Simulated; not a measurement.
System: O2, net charge 0, triplet state. SMILES: O=O
Geometry: optimised at B3LYP-D3(BJ)/def2-TZVP.

Quantity: vertical electron affinity (to the doublet state of charge -1; a negative value means that the extra electron is unbound and the number depends on the basis; each state is the SCF solution reached for its spin), in eV. Frozen core in correlated methods unless marked; unrestricted references for open shells; no spin-orbit coupling. Non-relativistic. Only the aug- sets hold the full diffuse shells that anions need, so the other rows hang on the basis. CBS(X,Y): correlation extrapolated as X^-3; Hartree-Fock from the larger set. [CCSD(T)-MP2]/basis is that difference in the basis named.

```csv
level,program,vertical electron affinity (eV)
HF/aug-cc-pVDZ,unnamed code,-1.03
PBE/def2-TZVPD,unnamed code,-0.13
PBE0/def2-TZVPD,unnamed code,-0.16
CAM-B3LYP/def2-TZVPD,unnamed code,0.06
wB97X-V/def2-TZVPD,unnamed code,-0.12
B2PLYP/def2-TZVPD,unnamed code,-0.19
MP2/aug-cc-pVDZ,unnamed code,-0.46
MP2/def2-QZVPPD,unnamed code,-0.24
RI-MP2/aug-cc-pVTZ,unnamed code,-0.28
RI-MP2/aug-cc-pVQZ,unnamed code,-0.20
SCS-MP2/aug-cc-pVDZ,unnamed code,-0.29
SCS-MP2/aug-cc-pVTZ,unnamed code,-0.09
CCSD/def2-TZVPPD,unnamed code,-0.29
CCSD/aug-cc-pVQZ,unnamed code,-0.17
"CCSD/CBS(aug-cc-pVTZ,aug-cc-pVQZ)",unnamed code,-0.12
CCSD(T)/aug-cc-pVDZ,unnamed code,-0.39
CCSD(T)/def2-SVPD,unnamed code,-0.29
"RI-MP2/CBS(aug-cc-pVTZ,aug-cc-pVQZ)+[CCSD(T)-MP2]/aug-cc-pVDZ",unnamed code,-0.06
"RI-MP2/CBS(def2-TZVPPD,def2-QZVPPD)+[CCSD(T)-MP2]/def2-SVPD",unnamed code,-0.08
"RI-MP2/CBS(def2-TZVPPD,def2-QZVPPD)+[CCSD(T)-MP2]/def2-QZVPPD",unnamed code,-0.12
"CCSD(T)/CBS(aug-cc-pVTZ,aug-cc-pVQZ)",unnamed code,-0.10
```
